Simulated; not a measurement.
Two isomers of C3H4O2: A = `O=CCC=O`, B = `OC1=CCO1`.

Program: an electronic-structure code. Geometries: PBE0-D4/def2-TZVP. ΔE: electronic, gas phase. CBS: MP2 limit from def2 TZ/QZ plus the TZ coupled-cluster correction, frozen cores. Functionals use def2-TZVPP. B3LYP here is the variant with VWN-RPA as its local correlation; programs differ in this. Each species was taken in one conformer, which may not be the lowest.

A:

Z-matrix (Å, degrees):
```
C
C 1 1.508
C 1 1.514 2 110.4
H 1 1.097 2 107.1 3 -115.5
H 1 1.090 2 113.0 3 123.6
O 2 1.200 1 122.8 3 60.7
H 2 1.109 1 116.1 3 -117.6
O 3 1.196 1 123.6 2 133.2
H 3 1.108 1 114.4 2 -46.8
```

B:

```xyz
9

O     0.6444   -1.9322    0.3954
C     0.2340   -0.6918    0.1902
C    -0.0677    0.4006    0.8970
C    -0.3610    1.0382   -0.4311
O     0.0041   -0.2388   -1.0768
H     0.7271   -2.3707   -0.4592
H    -0.0925    0.6952    1.9288
H    -1.4006    1.2758   -0.6647
H     0.3122    1.8237   -0.7797
```

(1) Which isomer does CCSD(T)/CBS put lower? Give the gap. (An estimate is asked.)

(2) Give E(B) − E(A) in kcal/mol with B2PLYP, B3LYP-D4, r2SCAN-D4, CCSD(T)/def2-SVP, PBE-D4, PBE0-D4, CCSD(T)/def2-TZVPP. (Best estimate.)

(3) Does the order hold for the free energy at 298.15 K (harmonic terms from PBE0-D4)? (Estimate.)

Largest T1 diagnostic: 0.016.

## Answers

(1) The calculation gave: A, by 23.8 kcal/mol.

(2) The program gave: B2PLYP 26.5, B3LYP-D4 26.8, r2SCAN-D4 23.0, CCSD(T)/def2-SVP 30.4, PBE-D4 22.4, PBE0-D4 20.4, CCSD(T)/def2-TZVPP 25.0. None reverses the order clearly.

(3) The program gave: Yes: G(B) − G(A) = +26.8 kcal/mol, for one conformer each. Modes under 60 cm⁻¹, often nearly free rotors, make the harmonic entropy too high.

From PBE to PBE0 (25 % exact exchange), in def2-TZVPP and without D4, E(B) − E(A) moves by −2.0 kcal/mol. Leaving LDA and LC-ωPBE aside and taking each functional with its dispersion term where it has one, the values, not all of them listed here, spread over 8.9 kcal/mol, from HSE06-D4 to BLYP-D4. LDA lies −10.0 kcal/mol from PBE without D4.

Wall times of runs on species here (9 atoms): BLYP-D4/def2-TZVPP single point (2 runs), 3.1 to 3.7 s each; LC-wPBE/def2-TZVPP single point, 4.7 s; PBE0-D4/def2-TZVPP single point (2 runs), 4.3 to 5.5 s each; B3LYP-D4/def2-TZVPP single point (2 runs), 7.5 s each; PBE0-D4/def2-TZVP relaxation (2 runs), 32 s to 2.1 min each; PBE0-D4/def2-TZVP vibrational analysis (2 runs), 3.8 to 5.7 min each. They ran on 2 threads of Intel Xeon Platinum 8259CL (where recorded). Some hosts were shared, and the program was a development build.
